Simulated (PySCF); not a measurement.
# r2SCAN/STO-3G run of CH3F (SMILES CF)

What is the vertical ionisation energy of CH3F at r2SCAN/STO-3G? The job is set up through a Python script.

Program for the calculation: PySCF 2.14.0.

8 further runs of the same task are left out: 8 set aside as unsound or not needed.

## 1. The system as given

CH3F has 5 atoms, charge 0, and is taken as a singlet. SMILES: `CF`. Geometry: relaxed at PBE0-D4/def2-TZVP.

Bond lengths: C1–F2 1.376 Å, C1–H3 1.092 Å, C1–H4 1.092 Å, C1–H5 1.092 Å. Angles: F2–C1–H3 109.1°, F2–C1–H4 109.1°, F2–C1–H5 109.1°, H3–C1–H4 109.9°, H3–C1–H5 109.9°, H4–C1–H5 109.9°.

## 2. A single-point energy at r2SCAN/STO-3G

run.py

```python
from pyscf import gto, dft

mol = gto.M(
    atom='''
C     -0.050700     0.032900     0.007800
F      1.094100    -0.710500    -0.168600
H     -0.918700    -0.626900    -0.058000
H     -0.104800     0.796000    -0.772000
H     -0.019800     0.508500     0.990700
''',
    basis='sto-3g',
    max_memory=1860,
    verbose=3,
)

mf = dft.RKS(mol)
mf.xc = 'r2scan'
mf.grids.level = 5
mf.conv_tol = 1e-10
mf.kernel()
if not mf.converged:
    mf = mf.newton().run(mf.mo_coeff, mf.mo_occ)

e_tot = mf.e_tot
print('Final energy', e_tot)
```

Run with:

```sh
OMP_NUM_THREADS=1 python run.py
```

Log:

```text
converged SCF energy = -137.75095683892
Final energy -137.75095683892002
```

Run time: 2.2 s. Hardware: 1 thread of Intel Xeon Platinum 8488C (Sapphire Rapids), shared host; peak memory 0.18 GiB.

## 3. The doublet cation at the same level

input.py

```python
from pyscf import gto, dft

mol = gto.Mole()
mol.atom = '''
C     -0.095809     0.062172     0.014740
F      2.067549    -1.342650    -0.318608
H     -1.736091    -1.184669    -0.109604
H     -0.198043     1.504222    -1.458869
H     -0.037417     0.960926     1.872152
'''
mol.spin = 1
mol.unit = 'bohr'
mol.verbose = 4
mol.basis = 'sto-3g'
mol.max_memory = 1860
mol.charge = 1
mol.build()

mf = dft.UKS(mol)
mf.xc = 'r2scan'
mf.conv_tol = 1e-10
mf.grids.level = 5
mf.kernel()
if not mf.converged:
    mf = mf.newton().run(mf.mo_coeff, mf.mo_occ)

e_tot = mf.e_tot
print('E = %.10f Eh' % e_tot)
```

Run with:

```sh
OMP_NUM_THREADS=1 python input.py
```

Log:

```text
PySCF version 2.14.0

[INPUT] num. atoms = 5
[INPUT] num. electrons = 17
[INPUT] charge = 1
[INPUT] spin (= nelec alpha-beta = 2S) = 1
[INPUT] symmetry False subgroup None
[INPUT] Mole.unit = bohr
[INPUT] Symbol           X                Y                Z      unit          X                Y                Z       unit  Magmom
[INPUT]  1 C     -0.050699939401   0.032900005557   0.007800072089 AA   -0.095809000000   0.062172000000   0.014740000000 Bohr   0.0
[INPUT]  2 F      1.094099813260  -0.710499782242  -0.168600092817 AA    2.067549000000  -1.342650000000  -0.318608000000 Bohr   0.0
[INPUT]  3 H     -0.918699793283  -0.626899837283  -0.057999939026 AA   -1.736091000000  -1.184669000000  -0.109604000000 Bohr   0.0
[INPUT]  4 H     -0.104799842382   0.796000002565  -0.772000228518 AA   -0.198043000000   1.504222000000  -1.458869000000 Bohr   0.0
[INPUT]  5 H     -0.019800223701   0.508500140581   0.990700173778 AA   -0.037417000000   0.960926000000   1.872152000000 Bohr   0.0

nuclear repulsion = 37.4512548728416
number of shells = 9
number of NR pGTOs = 39
number of NR cGTOs = 13
basis = sto-3g
ecp = {}

[... 36 lines left out ...]
WARN: beta  nocc = 8  HOMO -0.325669030817398 >= LUMO -0.32565757555088
[... 90 lines left out ...]
converged SCF energy = -137.381586382144  <S^2> = 0.75187406  2S+1 = 2.0018732
E = -137.3815863821 Eh
```

It took 8.1 s on 1 thread of Intel Xeon Platinum 8488C (Sapphire Rapids), shared host; peak memory 0.19 GiB.

## 4. Summary of results

Level: r2SCAN/STO-3G.

| quantity | value |
| --- | --- |
| singlet CH3F: total energy | -137.75096 Eh |
| singlet CH3F: dipole moment | 0.89 D |
| singlet CH3F: HOMO energy | -3.52 eV |
| singlet CH3F: LUMO energy | 8.20 eV |
| singlet CH3F: HOMO–LUMO gap | 11.72 eV |
| doublet cation: total energy | -137.38159 Eh |
| doublet cation: HOMO energy (highest over α and β) | -16.83 eV |
| doublet cation: LUMO energy (lowest over α and β) | -15.92 eV |
| doublet cation: ⟨S²⟩ | 0.752 |
| vertical ionisation energy (to the doublet cation) | 10.051 eV |

**Reading.** The vertical ionisation energy comes to 10.05 eV (232 kcal/mol). The negative HOMO energy of the first species, 3.52 eV, lies 6.53 eV below that difference. In a minimal basis such a difference can be off by several eV, whatever the method. Mulliken charges (singlet CH3F) run from -0.13 on C1 to +0.08 on H3. Mulliken charges (doublet cation) run from -0.09 on C1 to +0.33 on F2; they depend strongly on the basis.
